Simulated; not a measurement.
What a trial cell of GeOs relaxes into

Computed with DFT PBE, scalar-relativistic, plane waves, PAW. Cutoff 420 eV, Γ-centred k mesh, Gaussian smearing, no spin polarisation in the final step.

GeOs was placed on the CoSn structure type (P6/mmm, No. 191), with Ge in place of Co, Os in place of Sn, at a guessed volume.

```
CELL_PARAMETERS angstrom
5.02976 0.00000 0.00000
-2.51488 4.35590 0.00000
0.00000 0.00000 4.05810
ATOMIC_POSITIONS crystal
Ge 0.50000 0.00000 0.00000
Ge 0.50000 0.50000 0.00000
Ge 0.00000 0.50000 0.00000
Os 0.00000 0.00000 0.00000
Os 0.33333 0.66667 0.50000
Os 0.66667 0.33333 0.50000
```

Cell and atoms relax at zero pressure; the relaxation can't lower the symmetry of the start. After a coarse first stage the cell is made exact in the group found at 0.06 Å.

Formation energies are uncorrected and refer to the elements' standard structures at the same level.

(1) Describe the relaxed structure.

(2) What are its volume, energy, density and gap?

## Answers

(1) It keeps P6/mmm (No. 191). The result has the CoSn (Ge on Co sites) structure. Conventional cell: a = 5.316 Å, c = 4.087 Å. Ge is coordinated by 6 Os at 2.56–2.66 Å and 4 Ge at 2.66 Å; around Os on Wyckoff site a (1 atom of the primitive cell) lie 6 Ge at 2.66 Å; Os on Wyckoff site d (2 atoms of the primitive cell) is coordinated by 6 Ge at 2.56 Å and 3 Os at 3.07 Å.

Space group P6/mmm (No. 191). a = 5.316 Å, b = 5.316 Å, c = 4.087 Å, α = 90.00°, β = 90.00°, γ = 120.00°
```csv
atom,site,symmetry,x,y,z
Ge,3f,mmm,0.5000,0.0000,0.0000
Os,1a,6/mmm,0.0000,0.0000,0.0000
Os,2d,-6m2,0.3333,0.6667,0.5000
```

(2) The volume per atom is 16.67 Å³, the density is 13.09 g/cm³ and the energy over the elements is 1.09 eV/atom. The gap on the 12×12×10 mesh is 0 eV (a metal).

The final run used a 12×12×10 mesh on its 6-atom cell and 0.10 eV smearing. For metals, differences of a few meV/atom aren't resolved. Spin–orbit coupling is left out. Symmetry constrained the relaxation, so the result can be a saddle point. The steps took of the order of 3 core-minutes in all.